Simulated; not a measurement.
Species: CH, SMILES `[CH+]` (charge 1, multiplicity 1).

**Question.** Give a relaxed geometry from B3LYP-D3(BJ)/def2-TZVP run with an electronic-structure code.

**Answer.** Singlet CH⁺ is a diatomic, so its relaxed geometry is a single bond length.
Bonds (Å): C1–H2 1.138.
